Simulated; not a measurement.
Molecule: methylenecyclopropane, C₄H₆, charge 0, multiplicity 1. 
Coordinates optimised at B3LYP-D3(BJ)/def2-TZVP:
```xyz
10

C     -0.0001    -0.0010     0.3152
C     -0.0109    -0.7656    -0.9306
C      0.0114     0.7712    -0.9260
C     -0.0005    -0.0049     1.6307
H     -0.9288    -1.2554    -1.2350
H      0.8927    -1.2818    -1.2345
H      0.9296     1.2628    -1.2268
H     -0.8919     1.2893    -1.2273
H     -0.0141    -0.9321     2.1913
H      0.0127     0.9188     2.1969
```

Quantity: atomisation energy (electronic, to ground-state atoms), in eV. Correlated levels leave the core frozen unless marked. Open shells are spin-unrestricted. Spin-orbit coupling is left out. Non-relativistic unless marked X2C. The coupled-cluster limit lacks core correlation, which all-electron functionals hold. CBS(X,Y): correlation extrapolated as X^-3; Hartree-Fock from the larger set. [CCSD(T)-MP2]/basis is that difference in the basis named.

```tsv
level	program	atomisation energy (eV)
HF/STO-3G	unnamed code	38.56
```

Question: Estimate the value at RI-MP2/CBS(cc-pVTZ,cc-pVQZ)+[CCSD(T)-MP2]/cc-pVTZ as computed with an electronic-structure code.

Answer: 42.96 eV
